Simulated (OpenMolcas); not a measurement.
# HF/def2-TZVP run of CHFO (formyl fluoride)

Aim: energy and forces of CHFO (formyl fluoride). 

The calculation is run with OpenMolcas 26.06.

8 further runs of the same task are left out: 8 set aside as unsound or not needed.

### 1 The structure to begin with

The species is CHFO (4 atoms), meant as a singlet with charge 0. As SMILES, `O=CF`. The C2–F3 distance was set to 2.004 Å, away from the relaxed value. At this shape a bond of the SMILES string is far longer than usual.

Bond lengths: O1–C2 1.174 Å, C2–H4 1.097 Å. Angles: O1–C2–H4 127.8°. A long bond or contact: C2–F3 2.004 Å.

### 2 Energy and gradient at HF/def2-TZVP

File job.input:

```
&GATEWAY
 BasLib
 $CurrDir
 Coord
 4
 angstrom
 O       -1.205142       0.780849       0.929461
 C       -0.362202       0.647189       0.123341
 F        0.585200      -1.091810      -0.181820
 H        0.034738       1.402789      -0.565829
 Basis
 def2-TZVP
 Group
 NoSym

&SEWARD

&SCF
 Thresholds
 1e-11 1e-08 1e-08 1e-07
 PrOrbitals
 0

&ALASKA
```

The basis set def2-TZVP is read from a file made from the Basis Set Exchange's data (not shown).

Launch:

```sh
$ export MOLCAS_MEM=1860
$ pymolcas job.input > job.log
```

Output:

```text
--- Start Module: gateway ---

                                              &GATEWAY

                       available to each process: 1.9 GB of memory, 1 thread

 Basis Set     1 Label: O.DEF2-TZVP
 Basis set is read from library:.
 basistype.tbl is not found

 Basis Set     2 Label: C.DEF2-TZVP
 Basis set is read from library:.
 basistype.tbl is not found

 Basis Set     3 Label: F.DEF2-TZVP
 Basis set is read from library:.
 basistype.tbl is not found

 Basis Set     4 Label: H.DEF2-TZVP
 Basis set is read from library:.
 basistype.tbl is not found

++    Symmetry information:
      ---------------------

                    Character Table for C1

                             E
                    a        1  x, y, xy, Rz, z, xz, Ry, yz, Rx, I
--

++    Basis set information:
      ----------------------

      Basis set label: O.DEF2-TZVP.........

      Electronic valence basis set:
      ------------------
      Associated Effective Charge   8.000000 au
      Associated Actual Charge      8.000000 au
      Nuclear Model: Point charge

      Shell  nPrim  nBasis  Cartesian Spherical Contaminant
         s      11       5        X
         p       6       3        X
         d       2       2                 X
         f       1       1                 X

      Basis set label: C.DEF2-TZVP.........

      Electronic valence basis set:
      ------------------
      Associated Effective Charge   6.000000 au
      Associated Actual Charge      6.000000 au
      Nuclear Model: Point charge

      Shell  nPrim  nBasis  Cartesian Spherical Contaminant
         s      11       5        X
         p       6       3        X
         d       2       2                 X
         f       1       1                 X

      Basis set label: F.DEF2-TZVP.........

      Electronic valence basis set:
      ------------------
      Associated Effective Charge   9.000000 au
      Associated Actual Charge      9.000000 au
      Nuclear Model: Point charge

      Shell  nPrim  nBasis  Cartesian Spherical Contaminant
         s      11       5        X
         p       6       3        X
         d       2       2                 X
         f       1       1                 X

      Basis set label: H.DEF2-TZVP.........

      Electronic valence basis set:
      ------------------
      Associated Effective Charge   1.000000 au
      Associated Actual Charge      1.000000 au
      Nuclear Model: Point charge

      Shell  nPrim  nBasis  Cartesian Spherical Contaminant
         s       5       3        X
         p       1       1        X
--

++    Molecular structure info:
      -------------------------

                    ************************************************
                    **** Cartesian Coordinates / bohr, angstrom ****
                    ************************************************

     Center  Label                x              y              z                     x              y              z
        1      O1              -2.277388       1.475591       1.756427             -1.205142       0.780849       0.929461
        2      C2              -0.684463       1.223010       0.233081             -0.362202       0.647189       0.123341
        3      F3               1.105868      -2.063222      -0.343590              0.585200      -1.091810      -0.181820
        4      H4               0.065645       2.650887      -1.069262              0.034738       1.402789      -0.565829

                    ***************************************
                    *    InterNuclear Distances / bohr    *
                    ***************************************

               1 O1            2 C2            3 F3            4 H4
    1 O1       0.000000
    2 C2       2.218511        0.000000
    3 F3       5.327259        3.786443        0.000000
    4 H4       3.854302        2.073063        4.881750        0.000000

                    *******************************************
                    *    InterNuclear Distances / angstrom    *
                    *******************************************

               1 O1            2 C2            3 F3            4 H4
    1 O1       0.000000
    2 C2       1.173986        0.000000
    3 F3       2.819064        2.003699        0.000000
    4 H4       2.039609        1.097018        2.583311        0.000000

                    **************************************
                    *    Valence Bond Angles / degree    *
                    **************************************
                          Atom centers                 Phi
                      1 O1       2 C2       4 H4       127.79
--

            Nuclear Potential Energy             56.22640071 au

--- Stop Module: gateway /rc=_RC_ALL_IS_WELL_ ---

--- Start Module: seward ---

                                              &SEWARD

                       available to each process: 1.9 GB of memory, 1 thread

               SEWARD will generate:
                  Multipole Moment integrals up to order  2
                  Kinetic Energy integrals
                  Nuclear Attraction integrals (point charge)
                  One-Electron Hamiltonian integrals
                  Velocity integrals
                  Orbital angular momentum around ( -0.4909   0.0365   0.4851 )
                  Velocity quadrupole around ( -0.4909   0.0365   0.4851 )
                  Two-Electron Repulsion integrals

                   Integrals are discarded if absolute value <: 1.00E-14
                   Integral cutoff threshold is set to       <: 1.00E-16

            Nuclear Potential Energy             56.22640071 au

      Basis set specifications :
      Symmetry species         a
      Basis functions           99

--- Stop Module: seward /rc=_RC_ALL_IS_WELL_ ---
--- Module seward spent 2 seconds ---

--- Start Module: scf ---

                                                &SCF

                       available to each process: 1.9 GB of memory, 1 thread

++    Input section:
      --------------

      Header of the integral files:

      Cartesian coordinates in angstrom:
      -----------------------------------------------------
      No.  Label        X            Y            Z
      -----------------------------------------------------
       1   O1        -1.20514200   0.78084900   0.92946100
       2   C2        -0.36220200   0.64718900   0.12334100
       3   F3         0.58520000  -1.09181000  -0.18182000
       4   H4         0.03473800   1.40278900  -0.56582900
      -----------------------------------------------------
      Nuclear repulsion energy =   56.22640071
--

++    Orbital specifications:
      -----------------------

      Symmetry species               1
                                     a
      Frozen orbitals                0
      Occupied orbitals             12
      Secondary orbitals            87
      Deleted orbitals               0
      Total number of orbitals      99
      Number of basis functions     99
--

      Molecular charge                           0.000

++    Optimization specifications:
      ----------------------------

      SCF Algorithm: Conventional
      Minimized density differences are used
      Number of density matrices in core                 5
      Maximum number of NDDO SCF iterations            400
      Maximum number of HF SCF iterations              400
      Threshold for SCF energy change             1.00E-11
      Threshold for density matrix                1.00E-08
      Threshold for Fock matrix                   1.00E-08
      Threshold for linear dependence             1.00E-09
      Threshold at which DIIS is turned on        1.50E-01
      Maximum depth in the DIIS procedure                5
      Maximum depth in the BFGS Hessian update          30
      Threshold at which QNR/C2DIIS is turned on  7.50E-02
      Threshold for Norm(delta) (QNR/C2DIIS)      1.00E-07
      All orbitals punched on: SCFORB
--

      Input vectors read from INPORB
      Orbital file label: *Guess orbitals

++ Convergence information
                                   SCF        iterations: Energy and convergence statistics

Iter     Tot. SCF        One-elec.       Two-elec.     Energy      Max Dij or  Max Fij      DNorm      TNorm      AccCon     Time
         Energy          Energy          Energy        Change      Delta Norm                                                in Sec.
   1  -212.254311689  -405.171710895   136.690998495   0.00E+00    6.43E-01*   1.63E-01*    4.58E+00   1.23E+02   None         0.
   2  -212.427107594  -403.697467672   135.043959368  -1.73E-01*   2.01E-01*   1.51E-01*    1.65E+00   1.23E+02   EDIIS        0.
   3  -212.679054552  -407.045424552   138.139969290  -2.52E-01*   2.16E-01*   8.21E-02*    5.31E-01   1.24E+02   EDIIS        0.
   4  -212.685835944  -404.616123072   135.703886417  -6.78E-03*   2.96E-02*   4.38E-02*    2.23E-01   1.23E+02   EDIIS        0.
   5  -212.718809624  -405.899301568   136.954091234  -3.30E-02*   8.84E-03*   3.13E-03*    3.70E-02   1.23E+02   c2DIIS       0.
   6  -212.719134760  -405.830605867   136.885070397  -3.25E-04*   4.16E-03*   1.44E-03*    1.34E-02   1.23E+02   QNRc2DIIS    0.
   7  -212.719160730  -405.815827678   136.870266238  -2.60E-05*   2.66E-03*   1.14E-03*    6.96E-03   1.23E+02   QNRc2DIIS    0.
   8  -212.719176692  -405.822032464   136.876455062  -1.60E-05*   1.30E-03*   2.67E-04*    1.90E-03   1.23E+02   QNRc2DIIS    0.
   9  -212.719178632  -405.824021135   136.878441793  -1.94E-06*   1.03E-03*   1.95E-04*    5.76E-04   1.23E+02   QNRc2DIIS    0.
  10  -212.719179108  -405.820894786   136.875314968  -4.75E-07*   1.39E-04*   1.41E-04*    2.44E-04   1.23E+02   QNRc2DIIS    0.
  11  -212.719179189  -405.822582783   136.877002884  -8.19E-08*   5.59E-05*   1.80E-05*    4.27E-05   1.23E+02   QNRc2DIIS    0.
  12  -212.719179195  -405.822790777   136.877210871  -6.01E-09*   2.45E-05*   4.18E-06*    4.53E-05   1.23E+02   QNRc2DIIS    0.
  13  -212.719179196  -405.822744760   136.877164854  -6.23E-10*   8.29E-06*   1.19E-06*    2.07E-05   1.23E+02   QNRc2DIIS    0.
  14  -212.719179196  -405.822771170   136.877191264   6.70E-11*   1.80E-05*   1.66E-06*    4.09E-04   1.23E+02   QNRc2DIIS    0.
  15  -212.719179196  -405.822736528   136.877156622  -9.16E-11*   5.47E-06*   8.43E-07*    5.99E-04   1.23E+02   QNRc2DIIS    0.
  16  -212.719179196  -405.822749463   136.877169557  -2.83E-11*   4.99E-07*   6.63E-08*    1.52E-03   1.23E+02   QNRc2DIIS    0.
  17  -212.719179196  -405.822749188   136.877169282   1.14E-13*   3.43E-08    6.31E-08*    2.05E-03   1.23E+02   QNRc2DIIS    0.
  18  -212.719179196  -405.822749321   136.877169415   5.68E-14*   4.03E-07*   6.59E-08*    3.31E-04   1.23E+02   QNRc2DIIS    0.
  19  -212.719179196  -405.822748569   136.877168663  -5.68E-14    9.14E-08    1.23E-08*    9.60E-04   1.23E+02   QNRc2DIIS    0.
  20  -212.719179196  -405.822748415   136.877168509  -5.68E-14    1.44E-09    4.37E-10     5.79E-04   1.23E+02   QNRc2DIIS    0.

       Convergence after  20 Iterations
--

 *****************************************************************************************************************************
 *                                             SCF/KS-DFT Program, Final results                                             *
 *                                                       Final Results                                                       *
 *****************************************************************************************************************************

::    Total SCF energy                               -212.7191791962
      One-electron energy                            -405.8227484153
      Two-electron energy                             136.8771685090
      Nuclear repulsion energy                         56.2264007101
      Kinetic energy (interpolated)                   212.0078822235
      Virial theorem                                    1.0033550497
      Total spin, S(S+1)                                0.0000000000
      Total spin, S                                     0.0000000000
      Max non-diagonal density matrix element           0.0000000018
      Max non-diagonal Fock matrix element              0.0000000006

      No orbitals printed

++    Molecular charges:
      ------------------

      Mulliken charges per centre
      ---------------------------

                O1      C2      F3      H4
      Total    8.1894  5.5076  9.5552  0.7478

      N-E     -0.1894  0.4924 -0.5552  0.2522

      Total electronic charge=   24.000000

      Total            charge=   -0.000000
--

++    Molecular properties:
      ---------------------

      Charge (e):
                      =   -0.0000
      Dipole Moment (debye):
      Origin of the operator (angstrom)=   -0.2598    0.0193    0.2567
                   X= -1.0173E+00               Y=  4.8720E+00               Z= -8.0867E-01           Total=  5.0423E+00
      Quadrupole Moment (debye*angstrom):
      Origin of the operator (angstrom)=   -0.2598    0.0193    0.2567
                  XX= -1.8366E+01              XY=  3.5495E+00              XZ=  1.5700E+00              YY= -1.6396E+01
                  YZ= -3.2686E+00              ZZ= -1.5860E+01
      In traceless form (debye*angstrom)
                  XX= -2.2381E+00              XY=  5.3243E+00              XZ=  2.3549E+00              YY=  7.1675E-01
                  YZ= -4.9029E+00              ZZ=  1.5214E+00
--

--- Stop Module: scf /rc=_RC_ALL_IS_WELL_ ---
--- Module scf spent 7 seconds ---

--- Start Module: alaska ---

                                              &ALASKA

                       available to each process: 1.9 GB of memory, 1 thread

                     Threshold for contributions to the gradient: 1.000E-07

                    ********************************************
                    * Symmetry Adapted Cartesian Displacements *
                    ********************************************

           Irreducible representation : a
           Basis function(s) of irrep: x, y, xy, Rz, z, xz, Ry, yz, Rx, I

 Basis Label        Type   Center Phase
   1   O1           x         1     1
   2   O1           y         1     1
   3   O1           z         1     1
   4   C2           x         2     1
   5   C2           y         2     1
   6   C2           z         2     1
   7   F3           x         3     1
   8   F3           y         3     1
   9   F3           z         3     1
  10   H4           x         4     1
  11   H4           y         4     1
  12   H4           z         4     1

                     No automatic utilization of translational and rotational invariance of the energy is employed.

 Conventional ERI gradients!

 **************************************************
 *              Molecular gradients               *
 **************************************************

  Irreducible representation: a
 ------------------------------------------------------------------------------------------
                              X                       Y                       Z
 ------------------------------------------------------------------------------------------
  O1               -1.00768335996337E-01    3.95438693068795E-02    8.74541942113627E-02
  C2                6.88924348471653E-02    1.81092772506722E-02   -7.68626436350024E-02
  F3                4.58197314181330E-02   -8.62315814994377E-02   -1.39541585749510E-02
  H4               -1.39438302690775E-02    2.85784349418923E-02    3.36260799857113E-03
 ------------------------------------------------------------------------------------------

--- Stop Module: alaska /rc=_RC_ALL_IS_WELL_ ---
--- Module alaska spent 2 seconds ---

.##################.
.# Happy landing! #.
.##################.

    Timing: Wall=12.76 User=10.24 System=2.51
```

Wall time 13 s (1 thread of Arm Neoverse V1, shared host); peak memory 0.55 GiB.

### 3 Summary of results

Level: HF/def2-TZVP.

| quantity | value |
| --- | --- |
| total energy | -212.71918 Eh |
| dipole moment | 5.04 D |
| HOMO energy | -13.34 eV |
| LUMO energy | 0.97 eV |
| HOMO–LUMO gap | 14.30 eV |
| largest force on an atom | 7.156 eV/Å |
